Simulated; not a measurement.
# Ta3Ru: from a trial structure to a relaxed crystal

Theory: DFT PBE, scalar-relativistic, plane waves, PAW. Cutoff 420 eV, Γ-centred k mesh, Gaussian smearing, no spin polarisation in the final step.

Ta3Ru was placed on the ReO3 structure type (Pm-3m, No. 221), with Ru in place of Re, Ta in place of O, at a guessed volume.

```
CELL_PARAMETERS angstrom
4.21722 0.00000 0.00000
0.00000 4.21722 0.00000
0.00000 0.00000 4.21722
ATOMIC_POSITIONS crystal
Ta 0.50000 0.00000 0.00000
Ta 0.00000 0.50000 0.00000
Ta 0.00000 0.00000 0.50000
Ru 0.00000 0.00000 0.00000
```

Cell and atoms relax at zero pressure; the relaxation can't lower the symmetry of the start. After a coarse first stage the cell is made exact in the group found at 0.06 Å.

Formation energies are uncorrected and refer to the elements' standard structures at the same level.

Question: Describe the relaxed structure.

Answer: It keeps Pm-3m (No. 221). The result has the ReO3 structure. Conventional cell: a = 4.816 Å. Ta is coordinated by 2 Ru at 2.41 Å; Ru has 6 Ta at 2.41 Å.

```
Ta Ru
1.0
     4.81642    0.00000    0.00000
     0.00000    4.81642    0.00000
     0.00000    0.00000    4.81642
Ta Ru
3 1
Cartesian
  2.4082 0.0000 0.0000
  0.0000 2.4082 0.0000
  0.0000 0.0000 2.4082
  0.0000 0.0000 0.0000
```

Question: What are its volume, energy, density and gap?

Answer: The volume per atom is 27.93 Å³. The density is 9.57 g/cm³, the energy over the elements is 1.83 eV/atom and the gap on the 10×10×10 mesh is 0 eV (a metal).

The final run used a 10×10×10 mesh on its 4-atom cell and 0.10 eV smearing. For metals, differences of a few meV/atom aren't resolved. Spin–orbit coupling is left out. A structure relaxed within its symmetry needn't be a true minimum.

Cost: 3 runs of about 1.6 core-minutes in all, on Intel Xeon Platinum 8259CL (Skylake/Cascade Lake) (shared hosts).